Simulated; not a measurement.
Program: an electronic-structure code.

Input:

```yaml
crystal:
  periodic: [false, false, false]
  atoms:
    - { symbol: Al, position_ang: [0.222655, 0.001921, 0.110875] }
    - { symbol: H, position_ang: [0.200556, -0.002362, 1.716851] }
    - { symbol: H, position_ang: [1.641043, -0.001453, -0.641981] }
    - { symbol: C, position_ang: [-1.455973, 0.003543, -0.864057] }
    - { symbol: H, position_ang: [-2.043444, -0.910485, -0.618321] }
    - { symbol: H, position_ang: [-2.092394, 0.860102, -0.546179] }
    - { symbol: H, position_ang: [-1.338944, 0.048735, -1.966787] }
basis:
  gaussian: { orbitals: def2-SVP }
hamiltonian:
  xc: lda
neb:
  order_check: false
  images: 7
  f_tol: 0.05
  max_iterations: 8
  optimiser: lbfgs
  climbing: immediate
  final_atoms:
    - { symbol: Al, position_ang: [0.58002913, 0.05663721, -1.32373371] }
    - { symbol: H, position_ang: [0.26390667, -0.03992869, 1.11641366] }
    - { symbol: H, position_ang: [1.03798154, -0.01684635, 0.93475809] }
    - { symbol: C, position_ang: [-1.37471514, 0.00693517, -0.92354256] }
    - { symbol: H, position_ang: [-1.70872167, -0.91391254, -0.39044426] }
    - { symbol: H, position_ang: [-1.74074604, 0.87720504, -0.32986427] }
    - { symbol: H, position_ang: [-1.92423549, 0.02991117, -1.89318595] }
  initial_path: idpp
  relax_end_points: true
```

Launched with:

```bash
$ dft run input.yaml --threads 1 --pin off --max-ram 2048MiB --backend cpu --events-out ev --progress --plain --runs-dir out
```

Task: What does the program answer?

Result: The input was rejected before any iteration.

```
Error: invalid value for `basis.gaussian`: such a run doesn't read neb.relax_end_points; remove what it names
```

Time and hardware: the LDA/def2-SVP path search behind this (7 atoms in its input) lasted 0.03 s of wall time on one thread of Intel Xeon Platinum 8488C (Sapphire Rapids). The host was shared, and the program was a development build.
